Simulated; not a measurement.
# CHNS+ (doublet): energies up the ladder, part 2 of 2

Wanted for CHNS+ (doublet): energies up the ladder. Charge +1. Spin multiplicity 2.

Gaussian bases. Earlier steps stand in the parts before.

## (7) Single point, B3LYP-D4/def2-TZVPP

The input, input.yaml:

```yaml
crystal:
  periodic: [false, false, false]
  atoms:
    - { symbol: "N", position_ang: [0.0, 0.0, -0.72947136] }
    - { symbol: C, position_ang: [0.0, 0.0, 0.42502314] }
    - { symbol: S, position_ang: [0.0, 0.0, 2.04318599] }
    - { symbol: H, position_ang: [0.0, 0.0, -1.73873776] }
magnetization:
  spin_polarized: true
  initial_magnetization: 1
total_charge: 1
basis:
  gaussian: { orbitals: def2-TZVPP }
hamiltonian:
  xc: { name: B3LYP }
  dispersion: d4
```

Started as:

```
dft run input.yaml --threads 2 --pin off --max-ram 5120MiB --backend cpu --events-out ev --progress --plain --runs-dir out
```

Standard output:

```text
Warning: RAYON_NUM_THREADS=2 ignored (pool sized by the plan → 2); use --threads N
Engine: dft, x86_64-unknown-linux-gnu
Functional definition: B3LYP
  parameter a0 = 0.2
  parameter ax = 0.72
  parameter ac = 0.81
  exchange = (1 - a0 - ax)*slater_x + ax*b88_x + a0*exact_x
  correlation = (1 - ac)*vwn_rpa_c + ac*lyp_c
690 factors; their error is unknown
mean field evaluation 1: about -13348.7130 eV, gradient 7.0e1 eV
mean field evaluation 2: about -13250.7454 eV, gradient 1.4e2 eV
mean field evaluation 4: about -13367.5762 eV, gradient 2.5e1 eV
mean field evaluation 8: about -13370.1668 eV, gradient 9.4e-2 eV
mean field evaluation 16: about -13370.1815 eV, gradient 1.3e-4 eV
mean field -13370.18154532 eV, -491.3451091560 hartree, gradient 5.1e-5 eV, S^2 0.762070; 0 other end points of the search recorded, 0 dependent functions left out
reference -13370.18173187 eV, -491.3451160115 hartree; 15, 14 occupied and 103, 104 virtual orbitals, 690 factors
Total energy: -13370.26835473 eV, -491.3482993430 hartree
```

Run time: 3.2 s. Hardware: 2 threads of Intel Xeon at 2.50GHz (Skylake/Cascade Lake), shared host; peak memory 0.2 GiB.

## (8) Single point, wB97M-V/def2-TZVPP

Edit input.yaml of step 7 so:

```diff
@@ -14,3 +14,2 @@
 hamiltonian:
-  xc: { name: B3LYP }
-  dispersion: d4
+  xc: { name: wB97M-V }
```

Started as:

```
dft run input.yaml --threads 2 --pin off --max-ram 5120MiB --backend cpu --events-out ev --progress --plain --runs-dir out
```

Standard output (excerpt; [...] marks lines left out):

```text
Warning: RAYON_NUM_THREADS=2 ignored (pool sized by the plan → 2); use --threads N
[...]
Functional definition: wB97M-V
[...]
  gx(w, u) = 1 - cx + cx01*u + cx10*w
  gss(w, u) = css00 + css04*u^4 + css10*w + css20*w^2 + css43*w^4*u^3
  gos(w, u) = cos00 + cos10*w + (cos20 + cos21*u)*w^2 + (cos60 + cos61*u)*w^6
[...]
      + integral(e_c_pw_mod_opposite_spin*gos(b97_w_opposite, b97_u_opposite)) + vv10(b, c)
685 factors; their error is unknown
134 factors; integrals over basis functions are off by at most 4.1e-5 eV
[...]
mean field -13368.30147218 eV, -491.2760177424 hartree, gradient 5.7e-5 eV, S^2 0.761848; 0 other end points of the search recorded, 0 dependent functions left out
reference -13368.30150365 eV, -491.2760188991 hartree; 15, 14 occupied and 103, 104 virtual orbitals, 685 factors
Total energy: -13368.30150365 eV, -491.2760188991 hartree
```

It took 8 s on 2 threads of Intel Xeon at 2.50GHz (Skylake/Cascade Lake), shared host; peak memory 0.3 GiB.

## (9) Single point, B2PLYP/def2-TZVPP

Edit input.yaml of step 8 so:

```diff
@@ -14,2 +14,2 @@
 hamiltonian:
-  xc: { name: wB97M-V }
+  xc: { name: B2PLYP }
```

Started as:

```
dft run input.yaml --threads 2 --pin off --max-ram 5120MiB --backend cpu --events-out ev --progress --plain --runs-dir out
```

Standard output (excerpt; [...] marks lines left out):

```text
Warning: RAYON_NUM_THREADS=2 ignored (pool sized by the plan → 2); use --threads N
[...]
Functional definition: B2PLYP
[...]
713 factors; integrals over basis functions are off by at most 1.3e-3 eV
[...]
mean field -13360.04071426 eV, -490.9724404881 hartree, gradient 8.6e-6 eV, S^2 0.782485; 2 other end points of the search recorded, 0 dependent functions left out
7 core orbitals not correlated: weight in the atoms' cores, before any rotation towards them, 1.000 or more for the frozen orbitals, at most 0.000 for the correlated occupied ones
reference -13360.04083230 eV, -490.9724448262 hartree; 8, 7 occupied and 103, 104 virtual orbitals, 713 factors
second order -15.93496121 eV of doubles, -0.00000000 eV of singles
Total energy: -13364.34327183 eV, -491.1305565625 hartree
```

Run time: 6.1 s. Hardware: 2 threads of Intel Xeon at 2.50GHz (Skylake/Cascade Lake), shared host; peak memory 0.23 GiB.

## (10) Single point, LDA/def2-TZVPP

Edit input.yaml of step 9 so:

```diff
@@ -14,2 +14,2 @@
 hamiltonian:
-  xc: { name: B2PLYP }
+  xc: lda
```

Started as:

```
dft run input.yaml --threads 2 --pin off --max-ram 5120MiB --backend cpu --events-out ev --progress --plain --runs-dir out
```

Standard output:

```text
Warning: RAYON_NUM_THREADS=2 ignored (pool sized by the plan → 2); use --threads N
[... 1 set-up line as earlier in the session ...]
Functional definition: SPW92
  exchange = slater_x
  correlation = pw_c
678 factors; their error is unknown
mean field evaluation 1: about -13278.4355 eV, gradient 8.6e1 eV
mean field evaluation 2: about -13022.7912 eV, gradient 2.1e2 eV
mean field evaluation 4: about -13310.4409 eV, gradient 7.3e0 eV
mean field evaluation 8: about -13310.6656 eV, gradient 2.8e0 eV
mean field evaluation 16: about -13310.7017 eV, gradient 9.3e-5 eV
mean field evaluation 32: about -13310.5651 eV, gradient 4.9e0 eV
mean field -13310.70166682 eV, -489.1592639379 hartree, gradient 1.0e-5 eV, S^2 0.753341; 2 other end points of the search recorded, 0 dependent functions left out
reference -13310.70169209 eV, -489.1592648666 hartree; 15, 14 occupied and 103, 104 virtual orbitals, 678 factors
Total energy: -13310.70169209 eV, -489.1592648666 hartree
```

Run time: 2.6 s. Hardware: 2 threads of Intel Xeon at 2.50GHz (Skylake/Cascade Lake), shared host; peak memory 0.17 GiB.

## (11) Single point, PBE0-D4/def2-SVP

Edit input.yaml of step 10 so:

```diff
@@ -12,4 +12,5 @@
 basis:
-  gaussian: { orbitals: def2-TZVPP }
+  gaussian: { orbitals: def2-SVP }
 hamiltonian:
-  xc: lda
+  xc: pbe0
+  dispersion: d4
```

Started as:

```
dft run input.yaml --threads 2 --pin off --max-ram 5120MiB --backend cpu --events-out ev --progress --plain --runs-dir out
```

Standard output:

```text
Warning: RAYON_NUM_THREADS=2 ignored (pool sized by the plan → 2); use --threads N
[... 2 set-up lines as earlier in the session ...]
  parameter a = 0.25
[... 2 set-up lines as earlier in the session ...]
  exchange = (1 - a)*pbe_x(kappa = kappa, mu = beta*pi^2/3) + a*exact_x
[... 1 set-up line as earlier in the session ...]
499 factors; integrals over basis functions are off by at most 1.3e-3 eV
mean field evaluation 1: about -13342.2694 eV, gradient 5.4e1 eV
mean field evaluation 2: about -13295.1793 eV, gradient 9.9e1 eV
mean field evaluation 4: about -13355.0161 eV, gradient 1.6e1 eV
mean field evaluation 8: about -13356.2349 eV, gradient 9.6e-1 eV
mean field evaluation 16: about -13356.2436 eV, gradient 1.4e-3 eV
mean field -13356.24363371 eV, -490.8329003517 hartree, gradient 3.0e-5 eV, S^2 0.764716; 0 other end points of the search recorded, 0 dependent functions left out
reference -13356.24364793 eV, -490.8329008743 hartree; 15, 14 occupied and 36, 37 virtual orbitals, 499 factors
Total energy: -13356.28740838 eV, -490.8345090413 hartree
```

Run time: 1.6 s. Hardware: 2 threads of Intel Xeon at 2.50GHz (Skylake/Cascade Lake), shared host; peak memory 0.12 GiB.

## (12) Single point, PBE-D4/def2-SVP

Edit input.yaml of step 11 so:

```diff
@@ -14,3 +14,3 @@
 hamiltonian:
-  xc: pbe0
+  xc: pbe
   dispersion: d4
```

Started as:

```
dft run input.yaml --threads 2 --pin off --max-ram 5120MiB --backend cpu --events-out ev --progress --plain --runs-dir out
```

Standard output (excerpt; [...] marks lines left out):

```text
Warning: RAYON_NUM_THREADS=2 ignored (pool sized by the plan → 2); use --threads N
[... 6 set-up lines as earlier in the session ...]
593 factors; their error is unknown
mean field evaluation 1: about -13330.2205 eV, gradient 7.2e1 eV
mean field evaluation 2: about -13187.9925 eV, gradient 1.5e2 eV
mean field evaluation 4: about -13350.5568 eV, gradient 3.4e1 eV
mean field evaluation 8: about -13355.5711 eV, gradient 1.3e-1 eV
mean field evaluation 16: about -13355.5389 eV, gradient 9.3e-5 eV
mean field -13355.53886620 eV, -490.8070006236 hartree, gradient 9.6e-6 eV, S^2 0.756078; 1 other end points of the search recorded, 0 dependent functions left out
reference -13355.53888599 eV, -490.8070013506 hartree; 15, 14 occupied and 36, 37 virtual orbitals, 593 factors
Total energy: -13355.59164645 eV, -490.8089402619 hartree
```

Wall time 1.6 s (2 threads of Intel Xeon at 2.50GHz (Skylake/Cascade Lake), shared host); peak memory 0.11 GiB.

## (13) Single point, CCSD(T)/def2-TZVPP

Edit input.yaml of step 12 so:

```diff
@@ -12,5 +12,6 @@
 basis:
-  gaussian: { orbitals: def2-SVP }
-hamiltonian:
-  xc: pbe
-  dispersion: d4
+  gaussian: { orbitals: def2-TZVPP }
+correlation:
+  method: ccsd_t
+scf:
+  omitted_lower_state_checks: [cluster_reference]
```

Started as:

```
dft run input.yaml --threads 2 --pin off --max-ram 5120MiB --backend cpu --events-out ev --progress --plain --runs-dir out
```

Standard output (excerpt; [...] marks lines left out):

```text
Warning: RAYON_NUM_THREADS=2 ignored (pool sized by the plan → 2); use --threads N
[...]
Functional definition: HF
[...]
713 factors; integrals over basis functions are off by at most 1.3e-3 eV
[...]
mean field -13337.65707001 eV, -490.1498567343 hartree, gradient 4.1e-6 eV, S^2 0.868820; 2 other end points of the search recorded, 0 dependent functions left out
7 core orbitals not correlated: weight in the atoms' cores, before any rotation towards them, 1.000 or more for the frozen orbitals, at most 0.000 for the correlated occupied ones
reference -13337.65707001 eV, -490.1498567343 hartree; 8, 7 occupied and 103, 104 virtual orbitals, 713 factors
second order -12.51019392 eV of doubles, -0.00000000 eV of singles
cycle   1  -12.67948806 eV  change   -1.7e-1 eV  update   1.1e-1
[...]
cycle  12  -13.31404903 eV  change    1.1e-5 eV  update   1.4e-5
perturbative correction -0.69929759 eV, -0.0256987126 hartree
Total energy: -13351.67041664 eV, -490.6648377241 hartree
Checks for a lower state left out: cluster_reference
```

Run time: 14 s. Hardware: 2 threads of Intel Xeon at 2.50GHz (Skylake/Cascade Lake), shared host; peak memory 0.73 GiB.

## (14) Single point, CCSD(T)/def2-QZVPP

Edit input.yaml of step 13 so:

```diff
@@ -12,3 +12,3 @@
 basis:
-  gaussian: { orbitals: def2-TZVPP }
+  gaussian: { orbitals: def2-QZVPP.json }
 correlation:
```

Started as:

```
dft run input.yaml --threads 2 --pin off --max-ram 5120MiB --backend cpu --events-out ev --progress --plain --runs-dir out
```

Standard output (excerpt; [...] marks lines left out):

```text
Warning: RAYON_NUM_THREADS=2 ignored (pool sized by the plan → 2); use --threads N
[...]
[... 1 set-up line as earlier in the session ...]
[...]
1298 factors; integrals over basis functions are off by at most 1.2e-3 eV
[...]
mean field -13338.05743863 eV, -490.1645700095 hartree, gradient 3.4e-6 eV, S^2 0.869661; 2 other end points of the search recorded, 0 dependent functions left out
7 core orbitals not correlated: weight in the atoms' cores, before any rotation towards them, 1.000 or more for the frozen orbitals, at most 0.000 for the correlated occupied ones
reference -13338.05743863 eV, -490.1645700095 hartree; 8, 7 occupied and 199, 200 virtual orbitals, 1298 factors
second order -13.43804129 eV of doubles, -0.00000000 eV of singles
cycle   1  -13.44935746 eV  change   -1.1e-2 eV  update   1.1e-1
[...]
cycle  12  -14.09143168 eV  change    1.1e-5 eV  update   1.4e-5
perturbative correction -0.77212250 eV, -0.0283749785 hartree
Total energy: -13352.92099281 eV, -490.7107955507 hartree
Checks for a lower state left out: cluster_reference
```

It took 86 s on 2 threads of Intel Xeon at 2.50GHz (Skylake/Cascade Lake), shared host; peak memory 3.3 GiB.

## (15) Extrapolation to the basis-set limit

CCSD(T)/CBS estimate, frozen core: CCSD(T) correlation extrapolated, from def2-TZVPP and def2-QZVPP: mean field -13338.1126 eV, total -13353.6059 eV. The exponents are 7.88 (mean field) and 2.97 (correlation).

## (16) Geometries side by side

```csv
level,N1–C2 (Å),C2–S3 (Å),rotational constants (MHz),highest frequency (cm⁻¹),CPU time
PBE0-D4/def2-TZVPP,1.1545,1.6182,5730,3685,41 s
```

Constants are for the commonest isotopes at the equilibrium geometry; times are CPU times of the relaxations.

## (17) Total energies

```csv
level,energy (eV),CPU time
PBE-D4/def2-TZVPP,-13362.2415,5.5 s
r2SCAN-D4/def2-TZVPP,-13367.5762,12 s
B3LYP-D4/def2-TZVPP,-13370.2684,5.8 s
wB97M-V/def2-TZVPP,-13368.3015,15 s
B2PLYP/def2-TZVPP,-13364.3433,11 s
LDA/def2-TZVPP,-13310.7017,4.6 s
PBE0-D4/def2-SVP,-13356.2874,2.9 s
PBE-D4/def2-SVP,-13355.5916,2.7 s
CCSD(T)/def2-TZVPP,-13351.6704,26 s
CCSD(T)/def2-QZVPP,-13352.9210,2.7 min
CCSD(T)/CBS,-13353.6059,-
```

## (18) Results

The summary covers parts 1 to 2.

| quantity | value |
| --- | --- |
| N1–C2 at PBE0-D4/def2-TZVPP | 1.154 Å |
| C2–S3 at PBE0-D4/def2-TZVPP | 1.618 Å |
| frequencies at PBE0-D4/def2-TZVPP | 200 to 3685 cm⁻¹ |
| energy at CCSD(T)/CBS | -13353.606 eV |

**Reading.** No mode is imaginary, so the geometry is a minimum. These totals serve in differences with atoms or fragments at the same level; alone they don't rank the methods. <S²> exceeds the pure value by up to 0.12: some mean fields break spin symmetry, which blurs their results.
